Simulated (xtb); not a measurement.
C₂H₂Cl (SMILES [CH-]=CCl), charge -1, singlet, at the geometry of the source list; GFN2-xTB with ALPB(water) in xtb 6.7.1.

xtb was given this input:
```
$ xtb mol.xyz --gfn 2 --chrg -1 --uhf 0 --alpb water --json

# file mol.xyz
5

C     -0.30653300    -0.14551000     0.00000000
C      0.99669000     0.12698100     0.00000000
Cl    -0.93808800    -1.75650600     0.00000000
H     -1.07763100     0.61543700     0.00000000
H      1.32556300     1.15959900     0.00000000
```

Write the output that xtb gives for this input, abridged.


```
   ID    Z sym.   atoms
    1    6 C      1, 2
    2   17 Cl     3
    3    1 H      4, 5

           -------------------------------------------------
          |                Calculation Setup                |
           -------------------------------------------------

           -------------------------------------------------
          |                 G F N 2 - x T B                 |
           -------------------------------------------------

      * Solvation model:               ALPB
        Solvent                        water
        Parameter file                 internal GFN2-xTB/ALPB
        Dielectric constant                8.0200E+01
        Reference state                gsolv [1 M gas/solution]
        Free energy shift                  1.0808E-03 Eh       6.7819E-01 kcal/mol
        Temperature                        2.9815E+02 K
        Density                            1.0000E+00 kg/L
        Solvent mass                       1.8000E+01 g/mol
        Interaction kernel             P16
        Born radius scaling (c1)           1.4744E+00
        Born radii integrator          GBOBC
        Born offset                        0.0000E+00 a0       0.0000E+00 AA
        H-bond correction              true
        Ion screening                  false
        Surface tension                    1.0000E-05 Eh       1.5569E+01 dyn/cm
        Grid points                               230 per atom

          ...................................................
          :                      SETUP                      :
          :.................................................:
          :  # basis functions                  20          :
          :  # atomic orbitals                  19          :
          :  # shells                            9          :
          :  # electrons                        18          :
          :  max. iterations                   250          :
          :  Hamiltonian                  GFN2-xTB          :
          :  restarted?                      false          :
          :  GBSA solvation                   true          :
          :  PC potential                    false          :
          :  electronic temp.          300.0000000     K    :
          :  accuracy                    1.0000000          :
          :  -> integral cutoff          0.2500000E+02      :
          :  -> integral neglect         0.1000000E-07      :
          :  -> SCF convergence          0.1000000E-05 Eh   :
          :  -> wf. convergence          0.1000000E-03 e    :
          :  Broyden damping             0.4000000          :
          :  net charge                         -1          :
          :  unpaired electrons                  0          :
          ...................................................

 iter      E             dE          RMSdq      gap      omega  full diag
   1    -10.0501838 -0.100502E+02  0.708E+00    3.90       0.0  T
   2    -10.0834932 -0.333094E-01  0.557E+00    3.18       1.0  T
   3    -10.1048055 -0.213123E-01  0.279E+00    3.51       1.0  T
   4    -10.1066617 -0.185619E-02  0.467E-01    3.46       1.0  T
   5    -10.1068689 -0.207244E-03  0.355E-01    3.46       1.0  T
   6    -10.1069875 -0.118616E-03  0.273E-01    3.48       1.0  T
   7    -10.1071688 -0.181268E-03  0.102E-01    3.47       1.0  T
   8    -10.1071789 -0.100972E-04  0.631E-02    3.48       1.0  T
   9    -10.1071886 -0.975273E-05  0.162E-02    3.47       2.8  T
  10    -10.1071891 -0.488143E-06  0.754E-03    3.47       5.9  T
  11    -10.1071891  0.731643E-07  0.832E-03    3.47       5.4  T
  12    -10.1071892 -0.166900E-06  0.165E-03    3.47      27.1  T
  13    -10.1071892 -0.593728E-08  0.270E-04    3.47     165.7  T
  14    -10.1071892 -0.107057E-09  0.133E-04    3.47     335.8  T

   *** convergence criteria satisfied after 14 iterations ***

         :::::::::::::::::::::::::::::::::::::::::::::::::::::
         ::                     SUMMARY                     ::
         :::::::::::::::::::::::::::::::::::::::::::::::::::::
         :: total energy             -10.017535508112 Eh    ::
         :: total w/o Gsasa/hb       -10.015364450861 Eh    ::
         :: gradient norm              0.085003003272 Eh/a0 ::
         :: HOMO-LUMO gap              3.468256826621 eV    ::
         ::.................................................::
         :: SCC energy               -10.107189217722 Eh    ::
         :: -> isotropic ES            0.136839319409 Eh    ::
         :: -> anisotropic ES         -0.002289116158 Eh    ::
         :: -> anisotropic XC         -0.002875150998 Eh    ::
         :: -> dispersion             -0.002963829697 Eh    ::
         :: -> Gsolv                  -0.096133932417 Eh    ::
         ::    -> Gelec               -0.093962875166 Eh    ::
         ::    -> Gsasa               -0.001043198501 Eh    ::
         ::    -> Ghb                 -0.002208618448 Eh    ::
         ::    -> Gshift               0.001080759698 Eh    ::
         :: repulsion energy           0.089653709610 Eh    ::
         :: add. restraining           0.000000000000 Eh    ::
         :: total charge              -1.000000000000 e     ::
         :::::::::::::::::::::::::::::::::::::::::::::::::::::

           -------------------------------------------------
          |                Property Printout                |
           -------------------------------------------------

    * Orbital Energies and Occupations

         #    Occupation            Energy/Eh            Energy/eV
      -------------------------------------------------------------
         1        2.0000           -1.0377210             -28.2378
         2        2.0000           -0.5482710             -14.9192
         3        2.0000           -0.4926347             -13.4053
         4        2.0000           -0.4673225             -12.7165
         5        2.0000           -0.4214179             -11.4674
         6        2.0000           -0.4192219             -11.4076
         7        2.0000           -0.3902160             -10.6183
         8        2.0000           -0.3248415              -8.8394
         9        2.0000           -0.2561356              -6.9698 (HOMO)
        10                         -0.1286795              -3.5015 (LUMO)
        11                         -0.1004948              -2.7346
        12                          0.0528779               1.4389
        13                          0.0530252               1.4429
        14                          0.0530791               1.4444
        15                          0.0692488               1.8844
        16                          0.1879415               5.1141
        17                          0.2277928               6.1986
        18                          0.3670780               9.9887
        19                          0.6438393              17.5198
      -------------------------------------------------------------
                  HL-Gap            0.1274561 Eh            3.4683 eV
             Fermi-level           -0.1924075 Eh           -5.2357 eV

     #   Z          covCN         q      C6AA      α(0)
     1   6 C        2.797     0.012    27.723     8.625
     2   6 C        1.943    -0.361    42.589    10.539
     3  17 Cl       0.927    -0.356   110.655    16.093
     4   1 H        0.925    -0.138     7.096     4.166
     5   1 H        0.925    -0.158     8.088     4.447

 Mol. C6AA /au·bohr⁶  :        773.431301
 Mol. C8AA /au·bohr⁸  :      22641.322295
 Mol. α(0) /au        :         43.870640

Wiberg/Mayer (AO) data.
largest (>0.10) Wiberg bond orders for each atom

 ---------------------------------------------------------------------------
     #   Z sym  total        # sym  WBO       # sym  WBO       # sym  WBO
 ---------------------------------------------------------------------------
     1   6 C    3.756 --     2 C    1.959     4 H    0.935     3 Cl   0.849
     2   6 C    2.996 --     1 C    1.959     5 H    0.939
     3  17 Cl   0.944 --     1 C    0.849
     4   1 H    0.981 --     1 C    0.935
     5   1 H    0.975 --     2 C    0.939
 ---------------------------------------------------------------------------

Topologies differ in total number of bonds
Writing topology from bond orders to xtbtopo.mol

molecular dipole:
                 x           y           z       tot (Debye)
 q only:       -0.170       0.586       0.000
   full:       -0.431       1.344       0.000       3.587
molecular quadrupole (traceless):
                xx          xy          yy          xz          yz          zz
 q only:       -1.513      -4.192      -2.908       0.000       0.000       4.421
  q+dip:       -1.807      -5.238      -3.809      -0.000       0.000       5.617
   full:       -2.750      -4.766      -3.441      -0.000      -0.000       6.191

           -------------------------------------------------
          | TOTAL ENERGY              -10.017535508112 Eh   |
          | GRADIENT NORM               0.085003003272 Eh/α |
          | HOMO-LUMO GAP               3.468256826621 eV   |
           -------------------------------------------------

normal termination of xtb
```
